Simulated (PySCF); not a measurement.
**Calibrating a computed gas-phase acidity (ΔG)**

Level of theory: ωB97X-D3(BJ)/ma-def2-TZVP single points in PySCF, grid level 2; every species was optimised with PBE0-D3(BJ)/ma-def2-SVP. ωB97X-D3(BJ) is ωB97X-V with D3(BJ) in place of VV10. Thermal corrections: PBE0-D3(BJ)/ma-def2-SVP frequencies, unscaled, ideal gas at 298.15 K and 1 bar, quasi-RRHO entropy.

| molecule | computed / kJ/mol | measured / kJ/mol |
| --- | --- | --- |
| `CSCC#N` (C3H5NS) | 1472 | 1464 |
| isobutyraldehyde, `CC(C)C=O` (C4H8O) | 1509 | 1504 |
| methyl vinyl ketone, `C=CC(C)=O` (C4H6O) | 1510 | 1492 |
| 3-pentanone, `CCC(=O)CC` (C5H10O) | 1524 | ? |
| acetone, `CC(C)=O` (C3H6O) | 1532 | 1515 |
| cyclopropylmethanol, `OCC1CC1` (C4H8O) | 1555 | 1538 |
| N,N-dimethylthioformamide, `CN(C)C=S` (C3H7NS) | 1581 | 1558 |
| allyl methyl ether, `C=CCOC` (C4H8O) | 1608 | 1598 |

**Question.** Fit a straight line to the complete rows and predict the measured value of 3-pentanone, `CCC(=O)CC` (C5H10O).

**Answer.** measured = 66.7 + 0.9475·computed (7 points, rms 6 kJ/mol, correlation 0.991). At 1524 this gives 1511 kJ/mol; the measured value is 1512 kJ/mol, so the fit is off by 1.

Measured values: NIST Chemistry WebBook, evaluated or the median of agreeing entries.

(3-pentanone) Hardware: 1 thread of Arm Neoverse V2, shared with other jobs. Command: `OMP_NUM_THREADS=1 python redox_run.py task.json out`. Structures, frequencies and single points: 18 min.
